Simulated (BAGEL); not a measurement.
# LiO (lithium oxide): UHF/STO-3G (density fitting with qzvpp-jkfit)

Aim: the vertical doublet–quartet gap of LiO (lithium oxide) at UHF/STO-3G (density fitting with qzvpp-jkfit), from 2 runs. 

Program for the calculation: BAGEL 1.2.2.

3 further runs of the same task are left out: 3 that didn't finish.

### 1 The structure to begin with

The species is LiO (2 atoms), meant as a doublet with charge 0. As SMILES, `[Li][O]`. The shape is that of a PBE0-D4/def2-TZVP optimisation.

Bond lengths: Li1–O2 1.681 Å.

### 2 A single-point energy at UHF/STO-3G (density fitting with qzvpp-jkfit)

File input.json:

```json
{ "bagel" : [

{
  "title" : "molecule",
  "basis" : "sto-3g",
  "df_basis" : "qzvpp-jkfit",
  "angstrom" : true,
  "geometry" : [
    { "atom" : "Li", "xyz" : [       0.000000,       0.000000,      -0.057440 ] },
    { "atom" : "O", "xyz" : [       0.000000,       0.000000,       1.623240 ] }
  ]
},

{ "title" : "uhf", "nopen" : 1 },

{ "title" : "print", "file" : "orbitals.molden", "orbitals" : true }

]}
```

Command:

```
$ BAGEL_NUM_THREADS=1 BAGEL input.json > input.out
```

Standard output:

```text
* using 1 threads per process

  ===============================================================
  ===============================================================

  *** Geometry ***

  { "atom" : "Li", "xyz" : [      0.000000,      0.000000,     -0.108546 ] },
  { "atom" : "O", "xyz" : [      0.000000,      0.000000,      3.067479 ] },

  Number of auxiliary basis functions:      128

  Since a DF basis is specified, we compute 2- and 3-index integrals:
    o Being stored without compression. Storage requirement is 0.000 GB

  Number of basis functions:       10
  Number of electrons      :       11

    * METHOD: MOLECULE                             0.01

  *** Open-shell HF ***

  === Nuclear Repulsion ===
     7.5566158079

      * DIIS with orbital gradients will be used.

  === UHF iteration (sto-3g) ===
      0        -81.06882427          0.06258299           0.00
      1        -81.10690512          0.03724941           0.00
      2        -81.11753337          0.01661250           0.00
      3        -81.12052097          0.00311445           0.00
      4        -81.12190892          0.00150364           0.00
      5        -81.12351508          0.00097392           0.00
      6        -81.12506701          0.00141222           0.00
      7        -81.12432125          0.00165313           0.00
      8        -81.12333443          0.00292453           0.00
      9        -81.12511823          0.00277675           0.00
     10        -81.12381227          0.00138174           0.00
     11        -81.12334742          0.00213535           0.00
     12        -81.12272614          0.00253099           0.00
     13        -81.12565774          0.00409554           0.00
     14        -81.12380562          0.00206437           0.00
     15        -81.12419873          0.00203695           0.00
     16        -81.12402668          0.00203877           0.00
     17        -81.12414222          0.00204037           0.00
     18        -81.12351971          0.00196366           0.00
     19        -81.11848643          0.00649861           0.00
     20        -81.12196016          0.00387412           0.00
     21        -81.12113208          0.00587933           0.00
     22        -81.11988318          0.00869548           0.00
     23        -81.12515253          0.00121306           0.00
     24        -81.12647133          0.00088952           0.00
     25        -81.12554552          0.00167670           0.00
     26        -81.12704265          0.00021578           0.00
     27        -81.12705672          0.00056556           0.00
     28        -81.12681794          0.00027496           0.00
     29        -81.12678823          0.00028556           0.00
     30        -81.12702313          0.00014258           0.00
     31        -81.12706420          0.00001910           0.00
     32        -81.12706514          0.00003916           0.00
     33        -81.12706519          0.00001295           0.00
     34        -81.12706519          0.00000259           0.00
     35        -81.12706520          0.00000144           0.00
     36        -81.12706520          0.00000024           0.00
     37        -81.12706520          0.00000003           0.00
     38        -81.12706520          0.00000001           0.00
    * SCF iteration converged.

    * S^2 (UHF) is 1.1057

    * Permanent dipole moment:
           (   -0.000000,    -0.000000,     0.994841) a.u.

    * METHOD: UHF                                  0.05

    * METHOD: PRINT                                0.00

  ===============================================================
```

It took 0.3 s on 1 thread of Arm Neoverse V2, shared host.

### 3 The quartet at the same level

File calc.json:

```json
{ "bagel" : [

{
  "title" : "molecule",
  "basis" : "sto-3g",
  "df_basis" : "qzvpp-jkfit",
  "angstrom" : "true",
  "geometry" : [
    { "atom" : "Li", "xyz" : [       0.000000,       0.000000,      -0.057440 ] },
    { "atom" : "O", "xyz" : [       0.000000,       0.000000,       1.623240 ] }
  ]
},

{
  "title" : "uhf",
  "nopen" : 3
},

{
  "title" : "print",
  "file" : "orbitals.molden",
  "orbitals" : "true"
}

]}
```

Command:

```
$ BAGEL_NUM_THREADS=1 BAGEL calc.json > calc.out
```

Standard output:

```text
* using 1 threads per process

  ===============================================================
  ===============================================================

  *** Geometry ***

  { "atom" : "Li", "xyz" : [      0.000000,      0.000000,     -0.108546 ] },
  { "atom" : "O", "xyz" : [      0.000000,      0.000000,      3.067479 ] },

  Number of auxiliary basis functions:      128

  Since a DF basis is specified, we compute 2- and 3-index integrals:
    o Being stored without compression. Storage requirement is 0.000 GB

  Number of basis functions:       10
  Number of electrons      :       11

    * METHOD: MOLECULE                             0.02

  *** Open-shell HF ***

  === Nuclear Repulsion ===
     7.5566158079

      * DIIS with orbital gradients will be used.

  === UHF iteration (sto-3g) ===
      0        -81.10764051          0.03692124           0.00
      1        -81.12988870          0.00609980           0.00
      2        -81.13099389          0.00189716           0.00
      3        -81.13116628          0.00040541           0.00
      4        -81.13117934          0.00009697           0.00
      5        -81.13118015          0.00000503           0.00
      6        -81.13118016          0.00000117           0.00
      7        -81.13118016          0.00000028           0.00
      8        -81.13118016          0.00000004           0.00
      9        -81.13118016          0.00000001           0.00
    * SCF iteration converged.

    * S^2 (UHF) is 3.7533

    * Permanent dipole moment:
           (   -0.000000,     0.000000,    -1.515755) a.u.

    * METHOD: UHF                                  0.03

    * METHOD: PRINT                                0.00

  ===============================================================
```

It took 0.28 s on 1 thread of Arm Neoverse V2, shared host.

### 4 What came out

At UHF/STO-3G (density fitting with qzvpp-jkfit):

| quantity | value |
| --- | --- |
| doublet: total energy | -81.12707 Eh |
| doublet: dipole moment | 2.53 D |
| doublet: ⟨S²⟩ | 1.106 |
| quartet: total energy | -81.13118 Eh |
| quartet: dipole moment | 3.85 D |
| quartet: ⟨S²⟩ | 3.753 |
| vertical energy of the quartet above the doublet | -0.112 eV |

In words: At this shape the quartet lies 0.11 eV (2.6 kcal/mol) below the doublet. In a minimal basis such a difference can be off by several eV, whatever the method. ⟨S²⟩ (doublet) is 1.11 where a pure doublet has 0.75: the reference is spin-contaminated.
